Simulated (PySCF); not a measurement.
Bonds (- single, = double, # triple, : aromatic): C1-C2 1.518 Å, C2-C3 1.518 Å, C2-S4 1.822 Å. C1 carries H5, H6, H7; C2 carries H8; C3 carries H9, H10, H11; S4 carries H12.

Geometry: PBE0-D3(BJ)/def2-TZVP; GIAO shifts from PySCF 2.14, gas phase, non-relativistic, averaged over equivalent atoms.

At B97-2/pcSseg-2 (263 basis functions, 52 s wall time on 1 thread of an Arm Neoverse N1, shared host):
```tsv
atoms	δ (ppm)
C2	39.6
C1/C3	32.3
S4	13.5
H8	2.58
H12	1.44
H5/H6/H7/H9/H10/H11	1.35
```

References, each an isolated molecule treated in the same way: $^{13}$C (σref 185.38), $^{1}$H (σref 31.64) vs TMS; CS2 for $^{33}$S (σref 517.10).

Question: What do these become at PBE0/pcSseg-2?

Answer: 
| atoms | δ at PBE0/pcSseg-2 | change |
| --- | --- | --- |
| C2 | 38.9 | -0.7 |
| C1/C3 | 32.5 | +0.2 |
| S4 | 10.2 | -3.3 |
| H8 | 2.58 | +0.00 |
| H12 | 1.48 | +0.04 |
| H5/H6/H7/H9/H10/H11 | 1.34 | -0.01 |

References, each an isolated molecule treated in the same way: $^{13}$C (σref 186.03), $^{1}$H (σref 31.52) against TMS; $^{33}$S (σref 512.98) vs CS2.

The largest change is at S4 (thiol sulfur). Cost: 263 basis functions, 52 s wall time on 1 thread of an Arm Neoverse N1, shared host.
